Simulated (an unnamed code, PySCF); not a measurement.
Pulling on the C1–H2 bond in CH4 (SMILES C) (multiplicity 1 held, fragments rigid). Energies count from the point at 1.089 Å.
Geometry at that point (charge 0, multiplicity 1):
```xyz
5

C      0.0000     0.0000     0.0000
H     -0.7100    -0.2734    -0.7794
H      0.1263     1.0818     0.0128
H     -0.3757    -0.3331     0.9665
H      0.9594    -0.4752    -0.2000
```

U- levels take the lowest unrestricted solution at each point, which mixes spins at long bonds. Active spaces are followed from a long bond inwards. Levels need not reach the same state.

Frozen-core correlation. Rows in 3-21G, 6-31G* carry no dispersion term and start afresh at each structure (6-31G* with six Cartesian d functions). MP2/6-31G* freezes PySCF's default core.

Programs: unnamed code (Gaussian orbitals); PySCF for 3-21G rows, 6-31G* rows. Values without a source in brackets are computed.

Other levels give for the energy at R = 3.485 Å: U-PBE/cc-pVTZ 5.055; U-B3LYP/cc-pVTZ 5.100; U-wB97X-V/cc-pVTZ 5.174; FIC-MRCISD+Q on CASSCF(2,2)/cc-pVTZ 5.067 eV.

Common cheap choices:

| level | energy at R = 3.485 Å (eV) |
|---|---|
| R-HF/3-21G | 8.996 |
| R-HF/6-31G* | 8.712 |
| U-HF/6-31G* | 4.017 |
| R-B3LYP/6-31G* | 6.867 |
| R-MP2/6-31G* | 6.472 |

Doubts at one or more of the structures used: a restricted determinant that unrestricted orbitals would lower (R-HF/3-21G, R-HF/6-31G*, R-B3LYP/6-31G*, R-MP2/6-31G*); a spin-contaminated determinant (U-HF/6-31G*, U-PBE/cc-pVTZ, U-B3LYP/cc-pVTZ, U-wB97X-V/cc-pVTZ).

The unnamed code is a first-principles code.
